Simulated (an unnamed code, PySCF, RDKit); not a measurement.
Complex: H2O (SMILES O) (first 3 atoms) with H2O (SMILES O); geometry from B3LYP-D3(BJ)/def2-TZVP, rigid monomers moved along the line of their centres of mass till O1···H5 is 2.22 Å.
(charge 0, multiplicity 1):
```xyz
6

O     -0.09234     0.24595     0.60455
H      0.77792     0.27314     0.19175
H     -0.55069    -0.49809     0.19859
O      0.30031    -0.42025     3.69523
H      0.14012    -0.14419     2.77854
H     -0.09535     0.26522     4.24140
```

Interaction energies are E(AB) − E(A) − E(B) at the monomers' geometry in the complex; basis-set methods are counterpoise corrected. Rows marked so take none. RDKit's UFF carries no charges.

Correlated levels freeze the cores. Rows in 6-31G*, STO-3G carry no dispersion term and start afresh at each structure (6-31G* with six Cartesian d functions).

The values were computed with the unnamed code; PySCF for 6-31G* rows, STO-3G rows; RDKit for the force fields. Values without a source in brackets are computed.

| level | interaction energy (meV) |
|---|---|
| UFF | 116.5 |
| HF/STO-3G (no counterpoise) | -163.7 |
| HF/aug-cc-pVDZ | -162.0 |
| HF/aug-cc-pVTZ | -159.5 |
| HF/aug-cc-pVQZ | -160.2 |
| BP86/6-31G* (no counterpoise) | -263.8 |
| wB97X-V/def2-TZVPPD | -196.6 |
| MP2/aug-cc-pVDZ | -181.9 |
| CCSD/aug-cc-pVDZ | [?] |

Complete the blanks.


- CCSD/aug-cc-pVDZ, interaction energy (meV): -177.0
